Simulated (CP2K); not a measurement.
# revPBE-D3(BJ)/TZV2P-MOLOPT-PBE-GTH (core potential) run of CH3BO (Borane carbonyl)

What is the vertical singlet–triplet gap of CH3BO (Borane carbonyl) at revPBE-D3(BJ)/TZV2P-MOLOPT-PBE-GTH (core potential)? 

The calculation is run with CP2K 2026.2.

1 further run of the same task is left out (set aside as unsound or not needed).

## 1. The structure to begin with

The species is CH3BO (6 atoms), meant as a singlet with charge 0. SMILES: `[BH3-]C#[O+]`. Geometry: relaxed at PBE0-D4/def2-TZVP.

Bond lengths: B1–C2 1.512 Å, C2–O3 1.127 Å, B1–H4 1.209 Å, B1–H5 1.209 Å, B1–H6 1.209 Å. Angles: B1–C2–O3 179.9°, C2–B1–H4 104.6°, C2–B1–H5 104.5°, C2–B1–H6 104.5°, H4–B1–H5 113.9°, H4–B1–H6 113.9°, H5–B1–H6 113.9°.

## 2. The energy at revPBE-D3(BJ)/TZV2P-MOLOPT-PBE-GTH (core potential)

The input, molecule.inp:

```
&GLOBAL
 PROJECT_NAME molecule
 RUN_TYPE ENERGY
 PRINT_LEVEL MEDIUM
&END
&FORCE_EVAL
 METHOD QUICKSTEP
 &DFT
  BASIS_SET_FILE_NAME BASIS_MOLOPT_UZH
  POTENTIAL_FILE_NAME POTENTIAL_UZH
  CHARGE 0
  MULTIPLICITY 1
  &QS
   METHOD GPW
   EPS_DEFAULT 1.0E-10
  &END
  &MGRID
   CUTOFF 400
   REL_CUTOFF 50
   NGRIDS 4
  &END
  &POISSON
   PERIODIC NONE
   POISSON_SOLVER MULTIPOLE
  &END
  &SCF
   SCF_GUESS ATOMIC
   EPS_SCF 1.0E-06
   MAX_SCF 50
   &OT ON
    MINIMIZER CG
    PRECONDITIONER FULL_SINGLE_INVERSE
   &END
   &OUTER_SCF
    EPS_SCF 1.0E-06
    MAX_SCF 5
   &END
  &END
  &XC
   &XC_FUNCTIONAL
    &PBE
     PARAMETRIZATION REVPBE
    &END
   &END
   &VDW_POTENTIAL
    POTENTIAL_TYPE PAIR_POTENTIAL
    &PAIR_POTENTIAL
     TYPE DFTD3(BJ)
     PARAMETER_FILE_NAME dftd3.dat
     REFERENCE_FUNCTIONAL revPBE
     R_CUTOFF 15
    &END
   &END
  &END
  &PRINT
   &MOMENTS
    PERIODIC F
    REFERENCE COM
    MAX_MOMENT 1
   &END
   &MO_CUBES
    NLUMO 5
    NHOMO -1
    WRITE_CUBE F
   &END
   &HIRSHFELD OFF
   &END
  &END
 &END
 &SUBSYS
  &CELL
   ABC [angstrom] 9.5 10 9.1
   PERIODIC NONE
  &END
  &COORD
   B     -0.275160     0.419730    -0.199910
   C      0.494180    -0.755680     0.359250
   O      1.068320    -1.631140     0.776320
   H     -1.437140     0.121710    -0.050320
   H      0.069540     0.485120    -1.356800
   H      0.080260     1.360240     0.471460
  &END
  &TOPOLOGY
   &CENTER_COORDINATES
   &END
  &END
  &KIND B
   BASIS_SET TZV2P-MOLOPT-PBE-GTH-q3
   POTENTIAL GTH-PBE-q3
  &END
  &KIND C
   BASIS_SET TZV2P-MOLOPT-PBE-GTH-q4
   POTENTIAL GTH-PBE-q4
  &END
  &KIND O
   BASIS_SET TZV2P-MOLOPT-PBE-GTH-q6
   POTENTIAL GTH-PBE-q6
  &END
  &KIND H
   BASIS_SET TZV2P-MOLOPT-PBE-GTH-q1
   POTENTIAL GTH-PBE-q1
  &END
 &END
&END
```

On the command line:

```
$ OMP_NUM_THREADS=1 cp2k.psmp -i molecule.inp -o molecule.out
```

The log of the run:

```text
CP2K| version string:                                       CP2K version 2026.2
[...]
 GLOBAL| Method name                                                        CP2K
[...]
 GLOBAL| Run type                                                         ENERGY
[...]
 DFT| Spin restricted Kohn-Sham (RKS) calculation                            RKS
 DFT| Multiplicity                                                             1
[...]
 DFT| Charge                                                                   0
[...]
 FUNCTIONAL| PBE:
[...]
 QS| Method:                                                                 GPW
[...]
 QS| Density cutoff [a.u.]:                                                200.0
[...]
 QS| Relative density cutoff [a.u.]:                                        25.0
[...]
                             - Atoms:                                          6
[...]
                             - Spherical basis functions:                    129
[...]
 Number of electrons:                                                         16
[...]
     1 OT CG       0.80E-01    1.1     0.17268512       -23.8062843757 -2.38E+01
[...]
    31 OT CG       0.10E+00    1.1     0.00000096       -26.3408933855 -1.28E-10
  *** SCF run converged in    31 steps ***
[...]
  Overlap energy of the core charge distribution:               0.00000781907799
  Self energy of the core charge distribution:                -65.14669631762727
  Core Hamiltonian energy:                                     19.40250969065461
  Hartree energy:                                              26.72662849399076
  Exchange-correlation energy:                                 -7.31620253491947
  Dispersion energy:                                           -0.00714053667149
  Total energy:                                               -26.34089338549488
[...]
                     Mulliken Population Analysis
 #  Atom  Element  Kind  Atomic population                           Net charge
       1     B        1          3.040974                             -0.040974
       2     C        2          3.433710                              0.566290
       3     O        3          6.430845                             -0.430845
       4     H        4          1.031210                             -0.031210
       5     H        4          1.031393                             -0.031393
       6     H        4          1.031867                             -0.031867
 # Total charge                             16.000000                 -0.000000
[...]
  Dipole moment [Debye]
    X=  0.6414466E+00 Y= -0.9819444E+00 Z=  0.4662033E+00  Total=      1.2621466
[...]
 HOMO - LUMO gap [eV] :    5.866105
 ENERGY| Total FORCE_EVAL ( QS ) energy [hartree]            -26.340893385494876
[...]
```

It took 58 s on 1 thread of Arm Neoverse V1, shared host; peak memory 0.76 GiB.

## 3. The triplet

The input, calc.inp:

```
&GLOBAL
  PROJECT_NAME calc
  RUN_TYPE ENERGY
  PRINT_LEVEL MEDIUM
&END GLOBAL
&FORCE_EVAL
  METHOD QUICKSTEP
  &DFT
    BASIS_SET_FILE_NAME BASIS_MOLOPT_UZH
    POTENTIAL_FILE_NAME POTENTIAL_UZH
    MULTIPLICITY 3
    SPIN_POLARIZED T
    &QS
      METHOD GPW
      EPS_DEFAULT 1.0E-10
    &END QS
    &MGRID
      CUTOFF 400
      REL_CUTOFF 50
      NGRIDS 4
    &END MGRID
    &POISSON
      PERIODIC NONE
      POISSON_SOLVER MULTIPOLE
    &END POISSON
    &SCF
      SCF_GUESS ATOMIC
      EPS_SCF 1.0E-06
      MAX_SCF 30
      &OT
        MINIMIZER DIIS
        PRECONDITIONER FULL_SINGLE_INVERSE
      &END OT
      &OUTER_SCF
        EPS_SCF 1.0E-06
        MAX_SCF 8
      &END OUTER_SCF
    &END SCF
    &XC
      &XC_FUNCTIONAL
        &PBE
          PARAMETRIZATION REVPBE
        &END PBE
      &END XC_FUNCTIONAL
      &VDW_POTENTIAL
        POTENTIAL_TYPE PAIR_POTENTIAL
        &PAIR_POTENTIAL
          TYPE DFTD3(BJ)
          PARAMETER_FILE_NAME dftd3.dat
          REFERENCE_FUNCTIONAL revPBE
          R_CUTOFF 15
        &END PAIR_POTENTIAL
      &END VDW_POTENTIAL
    &END XC
    &PRINT
      &MOMENTS
        PERIODIC F
        REFERENCE COM
        MAX_MOMENT 1
      &END MOMENTS
      &MO_CUBES
        NLUMO 5
        NHOMO -1
        WRITE_CUBE F
      &END MO_CUBES
      &HIRSHFELD OFF
      &END HIRSHFELD
    &END PRINT
  &END DFT
  &SUBSYS
    &CELL
      ABC 9.5 10 9.1
      PERIODIC NONE
    &END CELL
    &COORD
      B      4.659250     5.555180     4.640330
      C      5.428590     4.379770     5.199490
      O      6.002730     3.504310     5.616560
      H      3.497270     5.257160     4.789920
      H      5.003950     5.620570     3.483440
      H      5.014670     6.495690     5.311700
    &END COORD
    &KIND B
      BASIS_SET TZV2P-MOLOPT-PBE-GTH-q3
      POTENTIAL GTH-PBE-q3
    &END KIND
    &KIND C
      BASIS_SET TZV2P-MOLOPT-PBE-GTH-q4
      POTENTIAL GTH-PBE-q4
    &END KIND
    &KIND O
      BASIS_SET TZV2P-MOLOPT-PBE-GTH-q6
      POTENTIAL GTH-PBE-q6
    &END KIND
    &KIND H
      BASIS_SET TZV2P-MOLOPT-PBE-GTH-q1
      POTENTIAL GTH-PBE-q1
    &END KIND
  &END SUBSYS
&END FORCE_EVAL
```

On the command line:

```
$ OMP_NUM_THREADS=1 cp2k.psmp -i calc.inp -o calc.out
```

The log of the run:

```text
CP2K| version string:                                       CP2K version 2026.2
[...]
 GLOBAL| Method name                                                        CP2K
[...]
 GLOBAL| Run type                                                         ENERGY
[...]
 DFT| Spin unrestricted (spin-polarized) Kohn-Sham calculation               UKS
 DFT| Multiplicity                                                             3
[...]
 DFT| Charge                                                                   0
[...]
 FUNCTIONAL| PBE:
[...]
 QS| Method:                                                                 GPW
[...]
 QS| Density cutoff [a.u.]:                                                200.0
[...]
 QS| Relative density cutoff [a.u.]:                                        25.0
[...]
                             - Atoms:                                          6
[...]
                             - Spherical basis functions:                    129
[...]
 Number of electrons:                                                          9
[...]
     1 OT DIIS     0.80E-01    1.8     0.08177110       -24.1883791005 -2.42E+01
[...]
    22 OT DIIS     0.80E-01    1.9     0.00000075       -26.1184594976 -3.32E-09
  *** SCF run converged in    22 steps ***
[...]
  Overlap energy of the core charge distribution:               0.00000781907799
  Self energy of the core charge distribution:                -65.14669631762727
  Core Hamiltonian energy:                                     19.76952185923145
  Hartree energy:                                              26.62275840784567
  Exchange-correlation energy:                                 -7.35691072943301
  Dispersion energy:                                           -0.00714053667149
  Total energy:                                               -26.11845949757666
[...]
                     Mulliken Population Analysis
 #  Atom  Element  Kind  Atomic population (alpha,beta) Net charge  Spin moment
       1     B        1         1.745016     1.329207    -0.074223     0.415810
       2     C        2         2.049898     1.478736     0.471366     0.571162
       3     O        3         3.449607     3.043156    -0.492763     0.406451
       4     H        4         0.661430     0.269195     0.069376     0.392235
       5     H        4         0.547485     0.439148     0.013367     0.108338
       6     H        4         0.546564     0.440559     0.012877     0.106005
 # Total charge and spin        9.000000     7.000000     0.000000     2.000000
[...]
  Dipole moment [Debye]
    X= -0.1064335E+01 Y=  0.8920484E+00 Z= -0.4271801E+00  Total=      1.4529423
[...]
 HOMO - LUMO gap [eV] :    0.437819
 ENERGY| Total FORCE_EVAL ( QS ) energy [hartree]            -26.118459497576659
[...]
```

Run time: 2.6 min. Hardware: 1 thread of Arm Neoverse V1, shared host; peak memory 0.96 GiB.

## 4. Summary of results

At revPBE-D3(BJ)/TZV2P-MOLOPT-PBE-GTH (core potential):

| quantity | value |
| --- | --- |
| singlet: total energy | -26.34089 Eh |
| singlet: dipole moment | 1.26 D |
| singlet: HOMO energy | -8.22 eV |
| singlet: LUMO energy | -2.36 eV |
| singlet: HOMO–LUMO gap | 5.87 eV |
| singlet: dispersion energy | -18.75 kJ/mol |
| triplet: total energy | -26.11846 Eh |
| triplet: dipole moment | 1.45 D |
| triplet: HOMO energy (highest over α and β) | -2.16 eV |
| triplet: dispersion energy | -18.75 kJ/mol |
| triplet: ⟨S²⟩ | 2.006 |
| vertical energy of the triplet above the singlet | 6.053 eV |

At this shape the triplet lies 6.05 eV (140 kcal/mol) above the singlet.
